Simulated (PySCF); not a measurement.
Structure problem from calculated spectra and properties.

Elements present: C, H and N. Monoisotopic mass: 74.0964 u (electron mass counted); charge +1.

- UV, first state: lowest singlet excitation: 8.77 eV (141 nm, f = 0.036 summed over 2 states within 0.01 eV) [TDDFT PBE0/def2-SVPD]
- 13C NMR: chemical shifts (computed TMS as zero) by class: 64.6 (1 C), 28.7 (3 C) ppm [GIAO PBE0/pcSseg-1]
- Rotational structure: rotational constants A, B, C: 4.433, 4.428, 4.422 GHz [GFN2-xTB]
- Polarisability: 53.9 au [PBE0/def2-SVPD]
- Triplet: lowest triplet excitation (Tamm–Dancoff): 8.64 eV [TDA PBE0/def2-SVPD]
- NMR, other nuclei: isotropic shieldings of nuclei other than C and H, by class: 176 (1 N) ppm [GIAO PBE0/pcSseg-1]
- 1H NMR: chemical shifts (computed TMS as zero) by class: 4.64 (3 H), 1.81 (9 H) ppm [GIAO PBE0/pcSseg-1]

Gas-phase values; electronic properties from PySCF, density fitting. Levels stand in brackets. NMR shifts are as computed; neighbouring signals can stand in another order in a measured spectrum. Geometry: GFN2-xTB; no solvent, vibrations or thermal averaging. Each NMR value is the plain mean over a class of atoms that symmetry, rotation or inversion makes alike.

Question: Which formula fits the mass and the elements?

Answer: C4H12N (calculated 74.0964). No other formula that holds each of these elements comes within 0.0003 u with a fitting electron parity and a possible valence count.

Question: What is the compound? Reason from the data.

Answer: Numbering: `[CH3:1][C:2]([CH3:3])([CH3:4])[NH3+:5]`. 4 carbons fall into 2 classes; from least to most shielded: sp3 carbon bound to nitrogen [C2] (64.6 ppm), methyl carbon [C1/C3/C4] (28.7 ppm, 3 C). Hydrogen classes from least to most shielded: 3 H on an ammonium nitrogen, N5 (4.64 ppm), 9 H on 3 methyl carbons, C1/C3/C4 (1.81 ppm, a mean of values up to 0.6 ppm apart in this geometry). The other shieldings belong to: 176 ppm, ammonium nitrogen [N5]. The optimised geometry has point group C3v and is a symmetric top whose three constants happen to lie close together. Structure: `CC(C)(C)[NH3+]`. Computed isomers that give other values at the same levels: `CC[NH+](C)C` (13C chemical shifts (computed TMS as zero) by class: 58.4 (1 C), 45.0 (2 C), 14.0 (1 C) ppm); `CCC[NH2+]C` (13C chemical shifts (computed TMS as zero) by class: 58.6 (1 C), 37.6 (1 C), 26.8 (1 C), 12.0 (1 C) ppm); `CC[NH2+]CC` (13C chemical shifts (computed TMS as zero) by class: 50.7 (2 C), 15.4 (2 C) ppm). The assignments are read from this structure; whether some other isomer fits the data as well wasn't checked.

Wall-clock times with 17 atoms in the input: PBE0/pcSseg-1 NMR shielding (4 runs), 13 to 23 s each; TDDFT PBE0/def2-SVPD, 20 s. They ran on one thread of various Arm Neoverse and Intel Xeon processors (where recorded). This isn't a like-for-like benchmark. Some hosts were shared with other jobs, which can slow a run.
